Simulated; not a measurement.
# A barrier at the coupled-cluster level

Start structure (Si2H6Cl, doublet), relaxed at PBE0-D4/def2-TZVP:

```json
{"atom": "H1", "x (Å)": "1.5395", "y (Å)": "-0.4660", "z (Å)": "-0.6351"}
{"atom": "Si2", "x (Å)": "0.7031", "y (Å)": "-1.4802", "z (Å)": "-1.3162"}
{"atom": "Cl3", "x (Å)": "-1.2530", "y (Å)": "-1.1898", "z (Å)": "-0.7521"}
{"atom": "Si4", "x (Å)": "-0.4603", "y (Å)": "1.6853", "z (Å)": "1.4388"}
{"atom": "H5", "x (Å)": "0.7910", "y (Å)": "-1.3275", "z (Å)": "-2.7863"}
{"atom": "H6", "x (Å)": "1.1062", "y (Å)": "-2.8463", "z (Å)": "-0.9117"}
{"atom": "H7", "x (Å)": "-1.4098", "y (Å)": "2.1732", "z (Å)": "0.4063"}
{"atom": "H8", "x (Å)": "-1.0761", "y (Å)": "0.6401", "z (Å)": "2.2955"}
{"atom": "H9", "x (Å)": "0.0591", "y (Å)": "2.8112", "z (Å)": "2.2607"}
```

The step: SiH₃Cl ([SiH3][Cl]) + SiH₃ → SiH₂Cl ([SiH2][Cl]) + SiH₄; bonds formed: H1–Si4; bonds broken: H1–Si2. Basis: def2-TZVPP and def2-QZVPP; cores frozen in the correlated methods; orbitals are unrestricted. Extrapolation: Hartree–Fock as exp(−7.88 √X), correlation as X^−2.97. Energies below are by CCSD(T) at an estimated basis limit (MP2 extrapolated from triple and quadruple zeta, plus CCSD(T) − MP2 in triple zeta).

Q: What are the electronic barrier and the energy of the step, from the start structure to the end structure? (An estimate is asked for; the value comes from the calculation.)

A: By the calculation: Barrier 0.494 eV; step energy 0.006 eV (uphill); reverse barrier, their difference, 0.488 eV. Barrier and step energy count from the start structure, the reverse barrier from the end structure.

The saddle point: One imaginary mode of 1053i cm⁻¹.
```tsv
pair	start (Å)	saddle (Å)	end (Å)
H1–Si4	3.60	1.79	1.49
H1–Si2	1.48	1.75	3.41
```

Zero-point energy (harmonic, PBE0-D4): ZPE is 1.305 eV at the start and 1.198 eV at the saddle, so the barrier goes from 0.494 to 0.387 eV.

No T1 diagnostic of these runs exceeds 0.014. ⟨S²⟩ of the unrestricted Hartree–Fock references: 0.75 to 0.78 (a pure state has 0.75). The start structure is not quite a true minimum (one mode of 46i cm⁻¹). The end structure is not quite a true minimum (one mode of 51i cm⁻¹).

Radical steps of this kind take place in plasma deposition and etching.

Labels in which every atom is bracketed show which atoms are joined, not bond orders.

For scale, one of the runs: CCSD(T)/def2-TZVPP, 210 basis functions (an equivalent command: `dft run in.yaml --threads 4`). Time: 98 s of wall clock on 4 CPU threads; the host was shared. Peak host memory: 6.5 GiB.
